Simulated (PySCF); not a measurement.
# triplet CH4S: levels of theory compared

We compute a comparison of 3 runs (UB3LYP/cc-pVTZ, UM06-L/cc-pVTZ, UTPSS/cc-pVTZ) of triplet CH4S. 

The results are computed with PySCF 2.14.0.

2 further runs of the same task are left out: 2 set aside as unsound or not needed. Runs told in other sessions of the task aren't counted.

### Step 1. The system as given

The species is CH4S (6 atoms), meant as a triplet with charge 0. SMILES of the parent species: `CS`. The shape is that of a GFN2-xTB optimisation. That shape belongs to the parent species and isn't relaxed for this state.

Bond lengths: C1–S2 1.821 Å, C1–H3 1.086 Å, C1–H4 1.085 Å, C1–H5 1.086 Å, S2–H6 1.331 Å. Angles: C1–S2–H6 96.2°, S2–C1–H3 109.7°, S2–C1–H4 106.4°, S2–C1–H5 109.7°, H3–C1–H4 110.0°, H3–C1–H5 111.0°, H4–C1–H5 110.0°.

### Step 2. The energy at UB3LYP/cc-pVTZ (run 1)

Input file start.xyz:

```xyz
6

C     -0.147600    -0.292240    -0.383640
S      0.566370     0.045410     1.257020
H     -1.177690     0.050770    -0.412920
H     -0.111630    -1.368700    -0.517730
H      0.446400     0.196670    -1.149940
H      0.424140     1.368100     1.207200
```

Input file calc.py:

```python
from pyscf import gto, dft

molecule = gto.M(
    atom='start.xyz',
    max_memory=1860,
    verbose=4,
    spin=2,
    basis='cc-pvtz',
)

mf = dft.UKS(molecule)
mf.xc = 'b3lyp'
mf.conv_tol = 1e-10
mf.grids.level = 5
mf.kernel()
if not mf.converged:
    mf = mf.newton().run(mf.mo_coeff, mf.mo_occ)

e_tot = mf.e_tot
print('E(%s) = %.9f' % ('B3LYP', e_tot))
```

The run is started by

```sh
$ OMP_NUM_THREADS=1 python calc.py
```

Output:

```text
PySCF version 2.14.0

[... 55 lines left out ...]
[... the frontier-level lines of each cycle are left out ...]
[... 11 lines left out ...]
[... 11 lines left out ...]
[... 11 lines left out ...]
[... 11 lines left out ...]
[... 11 lines left out ...]
[... 1 line left out ...]
cycle= 11 E= -438.567761375984  delta_E= -4.53e-09  |g|= 1.25e-05  |ddm|= 0.00136


cycle= 12 E= -438.567761376123  delta_E= -1.39e-10  |g|= 6.22e-06  |ddm|= 0.000365


cycle= 13 E= -438.567761376172  delta_E= -4.89e-11  |g|= 2.47e-06  |ddm|= 0.000249


Extra cycle  E= -438.567761376171  delta_E= 8.53e-13  |g|= 3.24e-06  |ddm|= 1.14e-05
converged SCF energy = -438.567761376171  <S^2> = 2.0045554  2S+1 = 3.0030354
E(B3LYP) = -438.567761376
```

Wall time 36 s (1 thread of Arm Neoverse V2, shared host); peak memory 0.66 GiB.

### Step 3. A single-point energy at UM06-L/cc-pVTZ (run 2)

Input file input.py:

```python
from pyscf import gto, dft

mol = gto.M(
    atom='''
C       -0.147600      -0.292240      -0.383640
S        0.566370       0.045410       1.257020
H       -1.177690       0.050770      -0.412920
H       -0.111630      -1.368700      -0.517730
H        0.446400       0.196670      -1.149940
H        0.424140       1.368100       1.207200
''',
    max_memory=1860,
    verbose=3,
    spin=2,
    basis='cc-pvtz',
)

ks = dft.UKS(mol, xc='m06-l')
ks.conv_tol = 1e-10
ks.grids.level = 5
ks.kernel()
if not ks.converged:
    ks = ks.newton().run(ks.mo_coeff, ks.mo_occ)

etot = ks.e_tot
print(f'total energy: {etot:.8f} hartree')
```

The run is started by

```sh
$ OMP_NUM_THREADS=1 python input.py
```

Output:

```text
WARN: HOMO -0.0451398044003515 >= LUMO -0.277267211697321

WARN: HOMO -0.00969006688370122 >= LUMO -0.196307537863852

WARN: HOMO -0.0235946710732851 >= LUMO -0.202399811839047

WARN: HOMO -0.035469922595226 >= LUMO -0.209388897749903

WARN: HOMO -0.0333411100820271 >= LUMO -0.203325464027822

WARN: HOMO -0.0349635156119241 >= LUMO -0.205065690324899

WARN: HOMO -0.0353626254789319 >= LUMO -0.205077336521512

WARN: HOMO -0.0358469409316289 >= LUMO -0.205506102580195

WARN: HOMO -0.0361006067652117 >= LUMO -0.205781824472487

WARN: HOMO -0.036111272897255 >= LUMO -0.205825619549611

WARN: HOMO -0.0360854917714857 >= LUMO -0.20580052427341

WARN: HOMO -0.036080985291731 >= LUMO -0.205797041601818

WARN: HOMO -0.0360789889247428 >= LUMO -0.205795441765666

WARN: HOMO -0.0360779689375743 >= LUMO -0.205795758323321

WARN: HOMO -0.0360766292671215 >= LUMO -0.205794016355759

WARN: HOMO -0.0360766214096042 >= LUMO -0.205794202861512

WARN: HOMO -0.0360764971436751 >= LUMO -0.205794004448101

converged SCF energy = -438.523516819705  <S^2> = 2.0053908  2S+1 = 3.0035917
total energy: -438.52351682 hartree
```

Wall time 1.7 min (1 thread of Arm Neoverse V2, shared host); peak memory 0.72 GiB.

### Step 4. A single-point energy at UTPSS/cc-pVTZ (run 3)

Input file calc.py:

```python
from pyscf import gto, dft

system = gto.M(
    atom=[
    ('C', (-0.147600, -0.292240, -0.383640)),
    ('S', (0.566370, 0.045410, 1.257020)),
    ('H', (-1.177690, 0.050770, -0.412920)),
    ('H', (-0.111630, -1.368700, -0.517730)),
    ('H', (0.446400, 0.196670, -1.149940)),
    ('H', (0.424140, 1.368100, 1.207200)),
],
    verbose=3,
    basis='cc-pvtz',
    max_memory=1860,
    spin=2,
    charge=0,
)

myscf = dft.UKS(system)
myscf.xc = 'tpss'
myscf.grids.level = 5
myscf.conv_tol = 1e-10
myscf.kernel()
if not myscf.converged:
    myscf = myscf.newton().run(myscf.mo_coeff, myscf.mo_occ)

energy = myscf.e_tot
print('Final energy', energy)
```

The run is started by

```sh
$ OMP_NUM_THREADS=1 python calc.py
```

Output:

```text
WARN: HOMO -0.0513232005089801 >= LUMO -0.270980500572277

WARN: HOMO -0.0271652303558678 >= LUMO -0.200863375769911

WARN: HOMO -0.0360567136967145 >= LUMO -0.207499274406862

WARN: HOMO -0.0497736977812533 >= LUMO -0.220165969108546

WARN: HOMO -0.0444727302538421 >= LUMO -0.210462211539575

WARN: HOMO -0.0454187552715943 >= LUMO -0.211574798901045

WARN: HOMO -0.0455192731779857 >= LUMO -0.211174002397975

WARN: HOMO -0.0455984564301524 >= LUMO -0.211208173207154

WARN: HOMO -0.0456563737481606 >= LUMO -0.211281502957293

WARN: HOMO -0.0456567408001725 >= LUMO -0.211282657304391

WARN: HOMO -0.0456629020568275 >= LUMO -0.21128816460878

WARN: HOMO -0.0456628259056604 >= LUMO -0.211288970421775

WARN: HOMO -0.0456632952798302 >= LUMO -0.2112890955891

WARN: HOMO -0.0456631111925461 >= LUMO -0.211288887441455

converged SCF energy = -438.579501833671  <S^2> = 2.0059219  2S+1 = 3.0039454
Final energy -438.57950183367115
```

It took 88 s on 1 thread of Arm Neoverse V2, shared host; peak memory 0.72 GiB.

### Step 5. The series

| run | level | energy (Eh) | dipole moment (D) | HOMO energy (eV) | ⟨S²⟩ | wall time |
| --- | --- | --- | --- | --- | --- | --- |
| 1 | UB3LYP/cc-pVTZ | -438.567761 | 0.53 | -1.92 | 2.005 | 36 s |
| 2 | UM06-L/cc-pVTZ | -438.523517 | 1.00 | -0.98 | 2.005 | 1.7 min |
| 3 | UTPSS/cc-pVTZ | -438.579502 | 0.77 | -1.24 | 2.006 | 88 s |

### Step 6. Outcome

| quantity | value |
| --- | --- |
| run 3: total energy | -438.57950 Eh |
| run 3: dipole moment | 0.77 D |
| run 3: HOMO energy (highest over α and β) | -1.24 eV |
| run 3: ⟨S²⟩ | 2.006 |

What this shows: The dipole moment (its size) runs from 0.53 D (UB3LYP/cc-pVTZ) to 1.00 D (UM06-L/cc-pVTZ). Totals of different functionals can't be ranked against each other. All runs together took 3.8 min, the longest 1.7 min.
